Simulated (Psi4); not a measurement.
# B3LYP/STO-3G (sweep point 1) run of BH2F (SMILES BF)

What is the vertical electron affinity of BH2F at B3LYP/STO-3G (sweep point 1)? 

The calculation is run with Psi4 1.11.

## (1) The molecule

BH2F has 4 atoms, charge 0, and is taken as a singlet. SMILES: `BF`. Geometry: relaxed at PBE0-D4/def2-TZVP.

Bond lengths: B1–F2 1.317 Å, B1–H3 1.197 Å, B1–H4 1.198 Å. Angles: F2–B1–H3 117.8°, F2–B1–H4 117.8°, H3–B1–H4 124.4°.

## (2) A single-point energy at B3LYP/STO-3G (sweep point 1)

File bfh2.inp:

```
memory 1600 MB

molecule {
  0 1
  B     -0.05158952    -0.00755890    -0.05820356
  F      2.00537736    -0.56068174     1.22813301
  H     -1.91334770    -1.22662123     0.35186700
  H      0.06462863     1.68110036    -1.56015789
  units au
  symmetry c1
}

set basis STO-3G
set puream true
set scf_type pk
set dft_radial_points 99
set dft_spherical_points 590

energy_value, wavefunction = energy("b3lyp", return_wfn=True)
print_variables()
```

Command:

```
$ psi4 -n 1 bfh2.inp bfh2.out
```

bfh2.out:

```text
[...]
  Running in c1 symmetry.
[...]
  Nuclear repulsion =   27.175758523276198
[...]
  Multiplicity = 1
[...]
  Nalpha       = 8
  Nbeta        = 8
[...]
    Number of basis functions: 12
[...]
   @RKS iter   1:  -124.14633256916126   -9.01407e-01   1.19412e-02 ADIIS/DIIS
[...]
   @RKS iter   6:  -124.16211438053364   -9.92192e-09   2.49254e-07 DIIS
[...]
    Orbital Energies [Eh]
    ---------------------
    Doubly Occupied:
       1A    -24.469777     2A     -6.590068     3A     -1.151782
       4A     -0.462487     5A     -0.380301     6A     -0.358819
       7A     -0.330336     8A     -0.225733
[...]
  @RKS Final Energy:  -124.16211438053364
   => Energetics <=
    Nuclear Repulsion Energy =             27.1757585232761976
    One-Electron Energy =                -225.8366464430453391
    Two-Electron Energy =                  86.9052078450643961
    DFT Exchange-Correlation Energy =     -12.4064343058288884
    Empirical Dispersion Energy =           0.0000000000000000
    VV10 Nonlocal Energy =                  0.0000000000000000
    Total Energy =                       -124.1621143805336374
[...]
 Multipole Moments:
 ------------------------------------------------------------------------------------
     Multipole            Electronic (a.u.)      Nuclear  (a.u.)        Total (a.u.)
 ------------------------------------------------------------------------------------
 L = 1.  Multiply by 2.5417464519 to convert [e a0] to [Debye]
 Dipole X            :          2.0023737           -1.8791707            0.1232030
 Dipole Y            :         -0.5386059            0.5054210           -0.0331849
 Dipole Z            :          1.2524130           -1.1752995            0.0771134
 Magnitude           :                                                    0.1490862
[...]
```

It took 3.9 s on 1 thread of AMD EPYC 7R43 (Zen 3), shared host; peak memory 0.28 GiB.

## (3) The doublet anion at the same level

File bfh2.inp:

```
memory 1.6 GB

molecule {
  -1 2
  B     -0.05158952    -0.00755890    -0.05820356
  F      2.00537736    -0.56068174     1.22813301
  H     -1.91334770    -1.22662123     0.35186700
  H      0.06462863     1.68110036    -1.56015789
  units bohr
  symmetry c1
}

set {
  reference            uks
  puream               true
  scf_type             pk
  dft_radial_points    99
  dft_spherical_points 590
  maxiter              150
}

E, wfn = energy('b3lyp/STO-3G', return_wfn=True)
```

Command:

```
$ psi4 bfh2.inp bfh2.out -n 1
```

bfh2.out:

```text
[...]
  Running in c1 symmetry.
[...]
  Nuclear repulsion =   27.175758523276198
[...]
  Multiplicity = 2
[...]
  Nalpha       = 9
  Nbeta        = 8
[...]
    Number of basis functions: 12
[...]
   @UKS iter   1:  -123.92604299689236   -6.81117e-01   4.75153e-03 ADIIS/DIIS
[...]
   @UKS iter   7:  -123.92902948298004   -2.81958e-10   2.04886e-07 DIIS
[...]
   @S^2 Observed:                7.524320394E-01
[...]
    Orbital Energies [Eh]
    ---------------------
    Alpha Occupied:
       1A    -23.953906     2A     -6.027543     3A     -0.720234
       4A     -0.065945     5A      0.025010     6A      0.052774
       7A      0.073556     8A      0.176401     9A      0.394344
    Alpha Virtual:
      10A      0.818894    11A      0.901704    12A      0.974523
    Beta Occupied:
       1A    -23.950627     2A     -6.014230     3A     -0.708325
       4A     -0.042932     5A      0.031312     6A      0.058751
[...]
  @UKS Final Energy:  -123.92902948298004
   => Energetics <=
    Nuclear Repulsion Energy =             27.1757585232761976
    One-Electron Energy =                -232.6072611051792194
    Two-Electron Energy =                  94.3754053178405172
    DFT Exchange-Correlation Energy =     -12.8729322189175299
    Empirical Dispersion Energy =           0.0000000000000000
    VV10 Nonlocal Energy =                  0.0000000000000000
    Total Energy =                       -123.9290294829800416
[...]
 Multipole Moments:
 ------------------------------------------------------------------------------------
     Multipole            Electronic (a.u.)      Nuclear  (a.u.)        Total (a.u.)
 ------------------------------------------------------------------------------------
 L = 1.  Multiply by 2.5417464519 to convert [e a0] to [Debye]
 Dipole X            :          3.0002244           -1.8791707            1.1210538
 Dipole Y            :         -0.8069776            0.5054210           -0.3015566
 Dipole Z            :          1.8764521           -1.1752995            0.7011525
 Magnitude           :                                                    1.3562127
[...]
```

It took 6.6 s on 1 thread of AMD EPYC 7R43 (Zen 3), shared host; peak memory 0.27 GiB.

## (4) Summary of results

Level: B3LYP/STO-3G (sweep point 1).

| quantity | value |
| --- | --- |
| singlet BH2F: total energy | -124.16211 Eh |
| singlet BH2F: dipole moment | 0.38 D |
| singlet BH2F: HOMO energy | -6.14 eV |
| singlet BH2F: LUMO energy | 2.18 eV |
| singlet BH2F: HOMO–LUMO gap | 8.32 eV |
| doublet anion: total energy | -123.92903 Eh |
| doublet anion: HOMO energy (highest over α and β) | 10.73 eV |
| doublet anion: LUMO energy (lowest over α and β) | 15.44 eV |
| doublet anion: ⟨S²⟩ | 0.752 |
| vertical electron affinity (to the doublet anion) | -6.343 eV |

What this shows: The anion lies 6.34 eV (146 kcal/mol) above the neutral: the electron isn't bound at this level, and such a value depends on the basis. Without diffuse functions anions come out too high. In a minimal basis such a difference can be off by several eV, whatever the method. The HOMO (doublet anion) lies at positive energy, 10.73 eV; only total energies tell whether the electron is bound.
